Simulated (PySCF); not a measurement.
**One shape, several levels: C2H7N (dimethylamine)**

Aim: a comparison of 6 runs (HF/STO-3G, B2PLYP/cc-pVDZ, BHLYP/cc-pVDZ, PBE/cc-pVDZ, TPSS/cc-pVDZ, revPBE/cc-pVDZ) of C2H7N (dimethylamine). Input form: a Python script.

The results are computed with PySCF 2.14.0.

1 further run of the same task is left out (set aside as unsound or not needed).

**1. The system as given**

C2H7N: 10 atoms, total charge 0, spin state singlet. As SMILES, `CNC`. Geometry: relaxed at PBE0-D4/def2-TZVP.

Bond lengths: C1–N2 1.445 Å, N2–C3 1.445 Å, C1–H4 1.092 Å, C1–H5 1.094 Å, C1–H6 1.104 Å, N2–H7 1.011 Å, C3–H8 1.094 Å, C3–H9 1.092 Å, C3–H10 1.104 Å. Some angles: C1–N2–C3 112.8°, C1–N2–H7 109.8°, C3–N2–H7 109.8°, N2–C1–H4 110.0°, N2–C1–H5 109.4°, N2–C1–H6 114.0°, N2–C3–H8 109.4°, N2–C3–H9 110.0°, N2–C3–H10 114.0°, H4–C1–H5 107.5°.

**2. The energy at HF/STO-3G (run 1)**

The input, calc.py:

```python
# CNC
from pyscf import gto, scf

mol = gto.Mole()
mol.atom = '''
C       -0.856700       0.407300      -0.748800
N       -0.459900      -0.174400       0.512500
C        0.945800      -0.503900       0.558500
H       -1.910600       0.690500      -0.714000
H       -0.740700      -0.334800      -1.544500
H       -0.268400       1.295100      -1.038900
H       -0.689100       0.456900       1.268600
H        1.158300      -1.294800      -0.167100
H        1.207400      -0.885700       1.547500
H        1.613700       0.343700       0.326200
'''
mol.max_memory = 1860
mol.charge = 0
mol.verbose = 3
mol.basis = 'sto-3g'
mol.build()

hf = scf.RHF(mol)
hf.conv_tol = 1e-10
hf.kernel()
if not hf.converged:
    hf = hf.newton().run(hf.mo_coeff, hf.mo_occ)

e_tot = hf.e_tot
print('Final energy', e_tot)
```

On the command line:

```sh
OMP_NUM_THREADS=1 python calc.py
```

The program printed:

```text
converged SCF energy = -132.609062203318
Final energy -132.60906220331836
```

Run time: 0.7 s. Hardware: 1 thread of Arm Neoverse V1, shared host; peak memory 0.099 GiB.

**3. The energy at B2PLYP/cc-pVDZ (run 2)**

The input, job.py:

```python
from pyscf import gto, dft, mp

mol = gto.Mole()
mol.atom = '''
C       -0.856700       0.407300      -0.748800
N       -0.459900      -0.174400       0.512500
C        0.945800      -0.503900       0.558500
H       -1.910600       0.690500      -0.714000
H       -0.740700      -0.334800      -1.544500
H       -0.268400       1.295100      -1.038900
H       -0.689100       0.456900       1.268600
H        1.158300      -1.294800      -0.167100
H        1.207400      -0.885700       1.547500
H        1.613700       0.343700       0.326200
'''
mol.max_memory = 1860
mol.spin = 0
mol.basis = 'cc-pvdz'
mol.verbose = 4
mol.build()

calc0 = dft.RKS(mol, xc='0.53*HF + 0.47*B88, 0.73*LYP')
calc0.conv_tol = 1e-10
calc0.grids.level = 5
calc0.kernel()
if not calc0.converged:
    calc0 = calc0.newton().run(calc0.mo_coeff, calc0.mo_occ)

pt = mp.MP2(calc0, frozen=3).run()
e_tot = calc0.e_tot + 0.27 * pt.e_corr
print('PT2 part  %.8f' % (0.27 * pt.e_corr))
print('Final energy', e_tot)
```

On the command line:

```sh
OMP_NUM_THREADS=1 python job.py
```

The program printed:

```text
PySCF version 2.14.0

[... 80 lines left out ...]
converged SCF energy = -134.851215158617
[... 1 line left out ...]
******** <class 'pyscf.mp.mp2.RMP2'> ********
nocc = 10, nmo = 74
frozen orbitals 3
E(RMP2) = -135.417313169342  E_corr = -0.566098010725084
E(SCS-RMP2) = -135.418386325409  E_corr = -0.567171166791546
E_corr(same-spin) = -0.129399745475256
E_corr(oppo-spin) = -0.436698265249828
PT2 part  -0.15284646
Final energy -135.00406162151313
```

Run time: 15 s. Hardware: 1 thread of Arm Neoverse V1, shared host; peak memory 0.38 GiB.

**4. The energy at BHLYP/cc-pVDZ (run 3)**

The input, input.py:

```python
# CNC
from pyscf import gto, dft

system = gto.Mole()
system.atom = [
    ('C', (-0.856700, 0.407300, -0.748800)),
    ('N', (-0.459900, -0.174400, 0.512500)),
    ('C', (0.945800, -0.503900, 0.558500)),
    ('H', (-1.910600, 0.690500, -0.714000)),
    ('H', (-0.740700, -0.334800, -1.544500)),
    ('H', (-0.268400, 1.295100, -1.038900)),
    ('H', (-0.689100, 0.456900, 1.268600)),
    ('H', (1.158300, -1.294800, -0.167100)),
    ('H', (1.207400, -0.885700, 1.547500)),
    ('H', (1.613700, 0.343700, 0.326200)),
]
system.verbose = 4
system.basis = 'cc-pvdz'
system.max_memory = 1860
system.build()

mf = dft.RKS(system, xc='bhandhlyp')
mf.grids.level = 5
mf.conv_tol = 1e-10
mf.kernel()
if not mf.converged:
    mf = mf.newton().run(mf.mo_coeff, mf.mo_occ)

energy = mf.e_tot
print('Final energy', energy)
```

On the command line:

```sh
OMP_NUM_THREADS=1 python input.py
```

The program printed:

```text
PySCF version 2.14.0

[... 78 lines left out ...]
converged SCF energy = -135.075877269101
Final energy -135.0758772691014
```

It took 15 s on 1 thread of Arm Neoverse V1, shared host; peak memory 0.38 GiB.

Runs 4 to 5 aren't shown in full; the table further down has their settings and results.

**5. A single-point energy at revPBE/cc-pVDZ (run 6)**

The input, run.py:

```python
from pyscf import gto, dft

mol = gto.Mole()
mol.atom = '''
C       -0.856700       0.407300      -0.748800
N       -0.459900      -0.174400       0.512500
C        0.945800      -0.503900       0.558500
H       -1.910600       0.690500      -0.714000
H       -0.740700      -0.334800      -1.544500
H       -0.268400       1.295100      -1.038900
H       -0.689100       0.456900       1.268600
H        1.158300      -1.294800      -0.167100
H        1.207400      -0.885700       1.547500
H        1.613700       0.343700       0.326200
'''
mol.basis = 'cc-pvdz'
mol.spin = 0
mol.charge = 0
mol.max_memory = 1860
mol.verbose = 3
mol.build()

mf = dft.RKS(mol)
mf.xc = 'revpbe'
mf.grids.level = 5
mf.conv_tol = 1e-10
mf.kernel()
if not mf.converged:
    mf = mf.newton().run(mf.mo_coeff, mf.mo_occ)

e_final = mf.e_tot
print('Final energy', e_final)
```

On the command line:

```sh
OMP_NUM_THREADS=1 python run.py
```

The program printed:

```text
converged SCF energy = -135.119244768099
Final energy -135.1192447680991
```

Wall time 14 s (1 thread of Arm Neoverse V1, shared host); peak memory 0.38 GiB.

**6. The series**

```csv
run,level,frozen core orbitals,integration grid,energy (Eh),dipole moment (D),HOMO energy (eV),LUMO energy (eV),wall time
1,HF/STO-3G,–,–,-132.609062,1.19,-8.15,16.88,0.7 s
2,B2PLYP/cc-pVDZ,3,5,-135.004062,0.90,-7.51,3.01,15 s
3,BHLYP/cc-pVDZ,–,5,-135.075877,0.90,-7.54,2.71,15 s
4,PBE/cc-pVDZ,–,5,-134.973484,0.79,-4.60,1.10,15 s
5,TPSS/cc-pVDZ,–,5,-135.186955,0.80,-4.73,1.40,30 s
6,revPBE/cc-pVDZ,–,5,-135.119245,0.78,-4.58,1.19,14 s
```

**7. Results**

| quantity | value |
| --- | --- |
| run 6: total energy | -135.11924 Eh |
| run 6: dipole moment | 0.78 D |
| run 6: HOMO energy | -4.58 eV |
| run 6: LUMO energy | 1.19 eV |
| run 6: HOMO–LUMO gap | 5.77 eV |

The dipole moment (its size) runs from 0.78 D (revPBE/cc-pVDZ) to 1.19 D (HF/STO-3G). The two ends differ in method and basis. The HOMO–LUMO gap runs from 5.70 eV (PBE/cc-pVDZ) to 25.03 eV (HF/STO-3G). Totals of different functionals can't be ranked against each other. In run 1 the basis is minimal, so the values are rough. All runs together took 91 s, the longest 30 s.
